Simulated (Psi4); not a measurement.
# CF (SMILES [C]F): a chain of runs

We compute a geometry optimisation (doublet CF, UB97-3c/def2-mTZVP), then a single-point energy (singlet CF+, B97-3c/def2-mTZVP), then a structure relaxation (singlet CF+, B97-3c/def2-mTZVP), then the energy (doublet CF, UB97-3c/def2-mTZVP) of CF. 

Program for the calculation: Psi4 1.11.

## Step 1: The structure to begin with

CF has 2 atoms, charge 0, and is taken as a doublet. As SMILES, `[C]F`. Geometry: relaxed at PBE0-D4/def2-TZVP. The run starts from this shape.

Bond lengths: C1–F2 1.268 Å.

## Step 2: A geometry optimisation at UB97-3c/def2-mTZVP (density fitting) (run 1)

The input, calc.in:

```
memory 1600 mb

molecule m {
  0 2
  C      0.000000     0.000000     0.003080
  F      0.000000     0.000000     1.271320
  symmetry c1
}

set {
  reference uks
}

E, wfn = optimize("b97-3c", return_wfn=True)
```

The run is started by

```
$ psi4 -n 1 calc.in calc.out
```

calc.out:

```text
[...]
  Running in c1 symmetry.
[...]
  Nuclear repulsion =   22.531673323803066
[...]
  Multiplicity = 2
[...]
  Nalpha       = 8
  Nbeta        = 7
[...]
    Number of basis functions: 38
[...]
   @DF-UKS iter   1:  -137.69727526266061   -2.68046e-01   6.45938e-03 DIIS/ADIIS
[...]
   @DF-UKS iter   6:  -137.72684964809096   -3.69482e-13   8.78754e-09 DIIS
[...]
   @S^2 Observed:                7.542999826E-01
[...]
  @DF-UKS Final Energy:  -137.72684964809096
   => Energetics <=
    Nuclear Repulsion Energy =             22.2377920122724042
    One-Electron Energy =                -233.6087253465461231
    Two-Electron Energy =                  89.2697193713657384
    DFT Exchange-Correlation Energy =     -15.6215756351384911
    Empirical Dispersion Energy =          -0.0040600500444855
    VV10 Nonlocal Energy =                  0.0000000000000000
    Total Energy =                       -137.7268496480909619
  UHF NO Occupations:
  HONO-2 :    6  A 1.9996918
  HONO-1 :    7  A 1.9985812
[...]
  -Total Gradient:
     Atom            X                  Y                   Z
    ------   -----------------  -----------------  -----------------
       1        0.000000000000     0.000000000000     0.000002408499
       2        0.000000000000    -0.000000000000    -0.000034351514
[...]
    Final optimized geometry and variables:
    Molecular point group: c1
    Full point group: C_inf_v
    Geometry (in Angstrom), charge = 0, multiplicity = 2:
    C            0.000000000000     0.000000000000    -0.787555204345
    F            0.000000000000     0.000000000000     0.497445094264
    Psi4 run time: 0:00:09.71
[...]
```

The script printed:

```text
Optimizer: Optimization complete!
```

It took 11 s on 1 thread of Intel Xeon Platinum 8259CL at 2.50GHz (Skylake/Cascade Lake), shared host; peak memory 0.28 GiB.

Step by step:

```
step  energy from the first frame kept (eV)  largest force (eV/Å)
   0                                 0.0000                0.7790
   1                                -0.0055                0.2853
   2                                -0.0064                0.0170
   3                                -0.0064                0.0018
```

After the run. Bond lengths: C1–F2 1.285 Å.

## Step 3: The singlet cation: a single-point energy at B97-3c/def2-mTZVP (density fitting) (run 2)

The input, cf.py:

```python
import psi4

psi4.set_memory('1600 MB')
psi4.set_num_threads(1)
psi4.set_output_file('run.log', False)

molecule = psi4.geometry("""
1 1
C
F 1 1.285
""")

energy_value = psi4.energy("b97-3c", molecule=molecule)
print('E =', round(energy_value, 9))
for k, v in sorted(psi4.core.scalar_variables().items()):
    print(f'{k:45s} {v:18.10f}')
```

The run is started by

```
$ python cf.py
```

run.log:

```text
[...]
  Running in c2v symmetry.
[...]
  Nuclear repulsion =   22.237797179906622
[...]
  Multiplicity = 1
[...]
  Nalpha       = 7
  Nbeta        = 7
[...]
    Number of basis functions: 38
[...]
   @DF-RKS iter   1:  -137.36231294847616    4.66825e-02   5.92477e-03 ADIIS/DIIS
[...]
   @DF-RKS iter   8:  -137.37199259654719   -5.37540e-10   2.20899e-08 DIIS
[...]
    Orbital Energies [Eh]
    ---------------------
    Doubly Occupied:
       1A1   -24.770228     2A1   -10.552396     3A1    -1.629452
       4A1    -1.021161     1B2    -0.867959     1B1    -0.867959
       5A1    -0.759581
[...]
  @DF-RKS Final Energy:  -137.37199259654719
   => Energetics <=
    Nuclear Repulsion Energy =             22.2377971799066216
    One-Electron Energy =                -227.4892078705147185
    Two-Electron Energy =                  83.0945064239257789
    DFT Exchange-Correlation Energy =     -15.2110282758171493
    Empirical Dispersion Energy =          -0.0040600540477033
    VV10 Nonlocal Energy =                  0.0000000000000000
    Total Energy =                       -137.3719925965471873
[...]
 Multipole Moments:
 ------------------------------------------------------------------------------------
     Multipole            Electronic (a.u.)      Nuclear  (a.u.)        Total (a.u.)
 ------------------------------------------------------------------------------------
 L = 1.  Multiply by 2.5417464519 to convert [e a0] to [Debye]
 Dipole X            :          0.0000000            0.0000000            0.0000000
 Dipole Y            :          0.0000000            0.0000000            0.0000000
 Dipole Z            :         -0.2117418           -0.4692668           -0.6810086
 Magnitude           :                                                    0.6810086
[...]
```

On the terminal:

```text
E = -137.371992597
B973C DISPERSION CORRECTION ENERGY                 -0.0007769388
CURRENT ENERGY                                   -137.3719925965
CURRENT REFERENCE ENERGY                         -137.3719925965
DD SOLVATION ENERGY                                 0.0000000000
DFT FUNCTIONAL TOTAL ENERGY                      -137.3679325425
DFT TOTAL ENERGY                                 -137.3719925965
DFT VV10 ENERGY                                     0.0000000000
DFT XC ENERGY                                     -15.2110282758
DISPERSION CORRECTION ENERGY                       -0.0040600540
GRID ELECTRONS ALPHA                                7.0000011179
GRID ELECTRONS BETA                                 7.0000011179
GRID ELECTRONS TOTAL                               14.0000022359
NUCLEAR REPULSION ENERGY                           22.2377971799
ONE-ELECTRON ENERGY                              -227.4892078705
PCM POLARIZATION ENERGY                             0.0000000000
PE ENERGY                                           0.0000000000
SCF ITERATION ENERGY                             -137.3719925965
SCF ITERATIONS                                      8.0000000000
SCF TOTAL ENERGY                                 -137.3719925965
TWO-ELECTRON ENERGY                                83.0945064239
XC GRID RADIAL POINTS                              75.0000000000
XC GRID SPHERICAL POINTS                          302.0000000000
XC GRID TOTAL POINTS                            44075.0000000000
```

Run time: 4.8 s. Hardware: 1 thread of Intel Xeon Platinum 8259CL at 2.50GHz (Skylake/Cascade Lake), shared host; peak memory 0.25 GiB.

## Step 4: The singlet cation: a geometry optimisation at B97-3c/def2-mTZVP (density fitting) (run 3)

The input, input.in:

```
memory 1600 mb

molecule {
  1 1
  C      0.000000     0.000000    -0.007192
  F      0.000000     0.000000     1.277808
  symmetry c1
}

set {
  reference rks
}

optimize("b97-3c")
```

The run is started by

```
$ psi4 -i input.in -o input.out -n 1
```

input.out:

```text
[...]
  Running in c1 symmetry.
[...]
  Nuclear repulsion =   22.237797179906615
[...]
  Multiplicity = 1
[...]
  Nalpha       = 7
  Nbeta        = 7
[...]
    Number of basis functions: 38
[...]
   @DF-RKS iter   1:  -137.36231294850541    4.66825e-02   3.59620e-03 DIIS/ADIIS
[...]
   @DF-RKS iter   6:  -137.38714392446425   -2.27374e-13   1.85747e-09 DIIS
[...]
  @DF-RKS Final Energy:  -137.38714392446425
   => Energetics <=
    Nuclear Repulsion Energy =             24.4428464383537154
    One-Electron Energy =                -231.4172428664723498
    Two-Electron Energy =                  84.8811068134203168
    DFT Exchange-Correlation Energy =     -15.2878338984285769
    Empirical Dispersion Energy =          -0.0060204113373340
    VV10 Nonlocal Energy =                  0.0000000000000000
    Total Energy =                       -137.3871439244642545
[...]
 Multipole Moments:
 ------------------------------------------------------------------------------------
     Multipole            Electronic (a.u.)      Nuclear  (a.u.)        Total (a.u.)
 ------------------------------------------------------------------------------------
 L = 1.  Multiply by 2.5417464519 to convert [e a0] to [Debye]
 Dipole X            :         -0.0000000            0.0000000           -0.0000000
 Dipole Y            :          0.0000000            0.0000000            0.0000000
 Dipole Z            :          0.0176043           -0.4269331           -0.4093288
 Magnitude           :                                                    0.4093288
[...]
  -Total Gradient:
     Atom            X                  Y                   Z
    ------   -----------------  -----------------  -----------------
       1        0.000000000000     0.000000000000     0.000037731940
       2       -0.000000000000    -0.000000000000    -0.000011566812
[...]
```

On the terminal:

```text
Optimizer: Optimization complete!
```

Run time: 14 s. Hardware: 1 thread of Intel Xeon Platinum 8259CL at 2.50GHz (Skylake/Cascade Lake), shared host; peak memory 0.28 GiB.

The path in brief:

| step | energy from the first frame kept (eV) | largest force (eV/Å) |
| --- | --- | --- |
| 0 | 0.0000 | 6.1649 |
| 1 | -0.3793 | 2.1489 |
| 2 | -0.4012 | 1.4015 |
| 3 | -0.4096 | 0.6422 |
| 4 | -0.4115 | 0.3595 |
| 5 | -0.4121 | 0.1822 |
| 6 | -0.4123 | 0.0221 |
| 7 | -0.4123 | 0.0019 |

After the run. Bond lengths: C1–F2 1.169 Å.

## Step 5: The energy at UB97-3c/def2-mTZVP (density fitting) (run 4)

The input, calc.in:

```
memory 1600 MB

molecule {
  0 2
  C
  F 1 1.169077
  units angstrom
}

set globals {
  reference uks
}

energy('b97-3c')
```

The run is started by

```
$ psi4 -n 1 calc.in calc.out
```

calc.out:

```text
[...]
  Running in c2v symmetry.
[...]
  Nuclear repulsion =   24.442846259211329
[...]
  Multiplicity = 2
[...]
  Nalpha       = 8
  Nbeta        = 7
[...]
    Number of basis functions: 38
[...]
   @DF-UKS iter   1:  -137.67179244023040   -1.09876e-01   1.24508e-02 ADIIS/DIIS
[...]
   @DF-UKS iter   8:  -137.71245645722132   -1.56740e-08   9.80294e-07 DIIS
[...]
   @S^2 Observed:                7.538698940E-01
[...]
  @DF-UKS Final Energy:  -137.71245645722132
   => Energetics <=
    Nuclear Repulsion Energy =             24.4428462592113291
    One-Electron Energy =                -237.5843013442151346
    Two-Electron Energy =                  91.1259773179465355
    DFT Exchange-Correlation Energy =     -15.6909582790267876
    Empirical Dispersion Energy =          -0.0060204111372751
    VV10 Nonlocal Energy =                  0.0000000000000000
    Total Energy =                       -137.7124564572213217
  UHF NO Occupations:
  HONO-2 :    1 B2 1.9996909
  HONO-1 :    5 A1 1.9986666
[...]
 Multipole Moments:
 ------------------------------------------------------------------------------------
     Multipole            Electronic (a.u.)      Nuclear  (a.u.)        Total (a.u.)
 ------------------------------------------------------------------------------------
 L = 1.  Multiply by 2.5417464519 to convert [e a0] to [Debye]
 Dipole X            :          0.0000000            0.0000000            0.0000000
 Dipole Y            :          0.0000000            0.0000000            0.0000000
 Dipole Z            :          0.9840232           -0.4269331            0.5570901
 Magnitude           :                                                    0.5570901
[...]
```

Wall time 5.1 s (1 thread of Intel Xeon Platinum 8259CL at 2.50GHz (Skylake/Cascade Lake), shared host); peak memory 0.25 GiB.

## Step 6: Outcome

```
                                                               quantity          value
                     run 1, UB97-3c/def2-mTZVP: total energy at the end  -137.72685 Eh
                               run 1, UB97-3c/def2-mTZVP: dipole moment         0.78 D
          run 1, UB97-3c/def2-mTZVP: HOMO energy (highest over α and β)       -4.61 eV
           run 1, UB97-3c/def2-mTZVP: LUMO energy (lowest over α and β)       -4.11 eV
                                 run 1, UB97-3c/def2-mTZVP: bond length        1.285 Å
                                        run 1, UB97-3c/def2-mTZVP: ⟨S²⟩          0.754
                                    singlet cation, run 2: total energy  -137.37199 Eh
                                     singlet cation, run 2: HOMO energy      -20.67 eV
                                     singlet cation, run 2: LUMO energy      -14.70 eV
                                   singlet cation, run 2: HOMO–LUMO gap        5.97 eV
                         singlet cation, run 3: total energy at the end  -137.38714 Eh
                                     singlet cation, run 3: HOMO energy      -20.28 eV
                                     singlet cation, run 3: LUMO energy      -13.92 eV
                                   singlet cation, run 3: HOMO–LUMO gap        6.36 eV
                                     singlet cation, run 3: bond length        1.169 Å
                                run 4, UB97-3c/def2-mTZVP: total energy  -137.71246 Eh
                               run 4, UB97-3c/def2-mTZVP: dipole moment         1.42 D
          run 4, UB97-3c/def2-mTZVP: HOMO energy (highest over α and β)       -3.83 eV
           run 4, UB97-3c/def2-mTZVP: LUMO energy (lowest over α and β)       -3.37 eV
adiabatic ionisation energy (to the singlet cation, no zero-point term)       9.244 eV
```

**Reading.** The adiabatic ionisation energy (to the singlet cation, no zero-point term) is 9.24 eV (892 kJ/mol). The optimisation (run 1, UB97-3c/def2-mTZVP) took 4 steps and changed the energy by -0.006 eV. The optimisation (singlet cation, run 3) took 8 steps and changed the energy by -0.412 eV.
